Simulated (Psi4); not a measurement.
# C3H6O3 (SMILES C1OCOCO1) at CCSD/def2-SVP

What is the energy change on altering one bond length of C3H6O3 at CCSD/def2-SVP? 

Program for the calculation: Psi4 1.11.

## 1. Starting point

The species is C3H6O3 (12 atoms), meant as a singlet with charge 0. SMILES: `C1OCOCO1`. The coordinates come from a PBE0-D4/def2-TZVP relaxation. The six-membered ring is boat-like, not the chair, which as a rule lies lower.

Bond lengths: C1–O2 1.406 Å, O2–C3 1.406 Å, C3–O4 1.398 Å, O4–C5 1.404 Å, C1–O6 1.398 Å, C5–O6 1.404 Å, C1–H7 1.100 Å, C1–H8 1.090 Å, C3–H9 1.090 Å, C3–H10 1.100 Å, C5–H11 1.097 Å, C5–H12 1.097 Å. Some angles: C1–O2–C3 110.4°, O2–C1–O6 110.7°, O2–C3–O4 110.7°, C3–O4–C5 110.4°, O4–C5–O6 110.9°, C1–O6–C5 110.4°, O2–C1–H7 109.9°, O2–C1–H8 108.0°, O6–C1–H7 110.3°, O6–C1–H8 107.8°.

## 2. The energy at CCSD/def2-SVP

calc.py reads:

```python
import psi4

psi4.set_memory('1600 MB')
psi4.set_num_threads(1)
psi4.core.set_output_file('c3h6o3.out', False)

m = psi4.geometry("""
C     -0.908600    -0.603100     0.776800
O      0.282700    -0.252400     1.436900
C      1.174400     0.367100     0.543000
O      1.015900    -0.147200    -0.747600
C     -0.237900     0.214400    -1.266900
O     -1.194600     0.309800    -0.243100
H     -0.823100    -1.619600     0.365200
H     -1.720800    -0.556600     1.501700
H      2.189000     0.139800     0.869000
H      1.009000     1.454600     0.542700
H     -0.501500    -0.561900    -1.995500
H     -0.207400     1.199600    -1.748200
symmetry c1
no_reorient
no_com
""")

psi4.set_options({
    'basis': 'def2-SVP',
    'reference': 'rhf',
    'puream': True,
    'e_convergence': 1e-09,
    'd_convergence': 1e-08,
    'scf_type': 'pk',
    'num_frozen_docc': 6,
})

energy_value = psi4.energy("ccsd")
print(f'total energy {energy_value:.8f} hartree = {energy_value * 27.211386:.5f} eV')
```

Launch:

```console
python calc.py
```

c3h6o3.out:

```text
[...]
  Running in c1 symmetry.
[...]
  Nuclear repulsion =  272.881803250497001
[...]
  Multiplicity = 1
[...]
  Nalpha       = 24
  Nbeta        = 24
[...]
    Number of basis functions: 114
[...]
   @RHF iter   1:  -341.28121638203407   -4.01232e-01   4.05116e-03 ADIIS/DIIS
[...]
   @RHF iter  11:  -341.38781129549324   -2.38742e-12   3.65056e-09 DIIS
[...]
    Orbital Energies [Eh]
    ---------------------
    Doubly Occupied:
       1A    -20.575902     2A    -20.575885     3A    -20.560556
       4A    -11.349987     5A    -11.343804     6A    -11.343801
       7A     -1.471792     8A     -1.357086     9A     -1.349141
      10A     -0.964680    11A     -0.961200    12A     -0.789064
      13A     -0.752238    14A     -0.738001    15A     -0.735853
      16A     -0.630307    17A     -0.629956    18A     -0.601620
      19A     -0.583569    20A     -0.556680    21A     -0.537097
      22A     -0.476409    23A     -0.450199    24A     -0.426854
[...]
  @RHF Final Energy:  -341.38781129549324
   => Energetics <=
    Nuclear Repulsion Energy =            272.8818032504970006
    One-Electron Energy =               -1009.0158729968941316
    Two-Electron Energy =                 394.7462584509038948
    Total Energy =                       -341.3878112954932362
[...]
 Multipole Moments:
 ------------------------------------------------------------------------------------
     Multipole            Electronic (a.u.)      Nuclear  (a.u.)        Total (a.u.)
 ------------------------------------------------------------------------------------
 L = 1.  Multiply by 2.5417464519 to convert [e a0] to [Debye]
 Dipole X            :         -1.8514585            1.7850353           -0.0664232
 Dipole Y            :          1.5564451           -1.4968521            0.0595931
 Dipole Z            :         -6.8101585            6.4664538           -0.3437046
 Magnitude           :                                                    0.3551003
[...]
      * MP2 total energy                      = -342.335142297231016
[...]
      * CCSD total energy                     = -342.380771196017747
```

Standard output:

```text
total energy -342.38077120 hartree = -9316.65532 eV
```

It took 1.8 min on 1 thread of Intel Xeon Platinum 8488C (Sapphire Rapids), shared host; peak memory 1.2 GiB.

## 3. The distorted shape at the same level

c3h6o3.xyz reads:

```xyz
12
C3H6O3
C     -1.011200     0.616703     1.270721
O      0.180100     0.967403     1.930821
C      1.071800     1.586903     1.036921
O      0.913300     1.072603    -0.253679
C     -0.340500     1.434203    -0.772979
O     -1.297200     1.529603     0.250821
H     -0.823100    -1.619600     0.365200
H     -1.823400     0.663203     1.995621
H      2.086400     1.359603     1.362921
H      0.906400     2.674403     1.036621
H     -0.604100     0.657903    -1.501579
H     -0.310000     2.419403    -1.254279
```

c3h6o3_ase.py reads:

```python
import numpy as np
from ase.calculators.psi4 import Psi4
from ase.io import read

atoms = read('c3h6o3.xyz')
calc = Psi4(atoms=atoms, method='ccsd', basis='def2-SVP', memory='1600MB', num_threads=1, charge=0, multiplicity=1, label='calc')
calc.psi4.set_options({'puream': True, 'e_convergence': 1e-09, 'd_convergence': 1e-08, 'scf_type': 'pk', 'num_frozen_docc': 6})
atoms.calc = calc

print(f'energy: {atoms.get_potential_energy():.6f} eV')
```

Launch:

```console
python c3h6o3_ase.py
```

calc.dat:

```text
[...]
  Running in c1 symmetry.
[...]
  Nuclear repulsion =  268.714134046145773
[...]
  Multiplicity = 1
[...]
  Nalpha       = 24
  Nbeta        = 24
[...]
    Number of basis functions: 114
[...]
   @RHF iter   1:  -341.07759855301902   -6.12579e-01   4.04633e-03 DIIS/ADIIS
[...]
   @RHF iter  13:  -341.18991121718068   -4.60432e-12   3.69977e-09 DIIS
[...]
    Orbital Energies [Eh]
    ---------------------
    Doubly Occupied:
       1A    -20.629357     2A    -20.618220     3A    -20.593429
       4A    -11.440894     5A    -11.368604     6A    -11.368260
       7A     -1.505479     8A     -1.394015     9A     -1.380974
      10A     -0.986108    11A     -0.983946    12A     -0.800673
      13A     -0.772417    14A     -0.768813    15A     -0.738011
      16A     -0.658459    17A     -0.640858    18A     -0.628981
      19A     -0.600446    20A     -0.571709    21A     -0.543861
      22A     -0.490923    23A     -0.472355    24A     -0.311426
[...]
  @RHF Final Energy:  -341.18991121718068
   => Energetics <=
    Nuclear Repulsion Energy =            268.7141340461457730
    One-Electron Energy =                -999.2716524008810666
    Two-Electron Energy =                 389.3676071375546144
    Total Energy =                       -341.1899112171806792
[...]
 Multipole Moments:
 ------------------------------------------------------------------------------------
     Multipole            Electronic (a.u.)      Nuclear  (a.u.)        Total (a.u.)
 ------------------------------------------------------------------------------------
 L = 1.  Multiply by 2.5417464519 to convert [e a0] to [Debye]
 Dipole X            :          0.1814050           -0.0828705            0.0985344
 Dipole Y            :          2.2517301           -0.9118801            1.3398500
 Dipole Z            :          1.2578820           -1.3231603           -0.0652783
 Magnitude           :                                                    1.3450533
[...]
      * MP2 total energy                      = -342.173003529435164
[...]
      * CCSD total energy                     = -342.228123971583727
```

The script printed:

```text
energy: -9312.501590 eV
```

Wall time 2.3 min (1 thread of Intel Xeon Platinum 8488C (Sapphire Rapids), shared host); peak memory 1.3 GiB.

## 4. Results

Level: CCSD/def2-SVP, 6 core orbitals frozen.

```
                                                         quantity          value
                                        first shape: total energy  -342.38077 Eh
                 first shape: HOMO energy (Hartree–Fock orbitals)      -11.62 eV
                 first shape: LUMO energy (Hartree–Fock orbitals)        5.04 eV
               first shape: HOMO–LUMO gap (Hartree–Fock orbitals)       16.66 eV
         first shape: correlation energy (6 core orbitals frozen)     -993.0 mEh
                                       first shape: T1 diagnostic          0.011
                                    distorted shape: total energy  -342.22812 Eh
             distorted shape: HOMO energy (Hartree–Fock orbitals)       -8.47 eV
             distorted shape: LUMO energy (Hartree–Fock orbitals)        0.76 eV
           distorted shape: HOMO–LUMO gap (Hartree–Fock orbitals)        9.24 eV
     distorted shape: correlation energy (6 core orbitals frozen)    -1038.2 mEh
                                   distorted shape: T1 diagnostic          0.022
energy change with the C1–H7 bond stretched from 1.100 to 2.420 Å       4.154 eV
```

What this shows: One bond (distorted shape) is far stretched, which a spin-restricted single reference describes badly; a broken-symmetry solution may lie lower. With the C1–H7 bond stretched from 1.100 to 2.420 Å the energy rises by 4.15 eV (401 kJ/mol). The first shape isn't relaxed at this level, so the change isn't measured from a minimum. A restricted reference can't describe the breaking bond well at this length. The T1 diagnostic (distorted shape) of 0.022 is above the customary mark for such species, so a single reference may not serve.
